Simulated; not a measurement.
Input:
A basis named .json is the Basis Set Exchange file of that set.

Input:
```yaml
crystal:
  periodic: [false, false, false]
  atoms:
    - {symbol: C, position_ang: [0.00000000, 0.00000000, 0.00000000]}
basis:
  gaussian:
    orbitals: def2-TZVPPD.json
total_charge: 1
magnetization: {spin_polarized: true, initial_magnetization: 1}
correlation: {method: ccsd_t, electrons: outside_noble_gas}
scf: {lower_state_search: full}
```

Question: Which total energy does the run end on?

Answer: -37.37064 Eh (CCSD(T)/def2-TZVPPD). The basis has 37 functions.
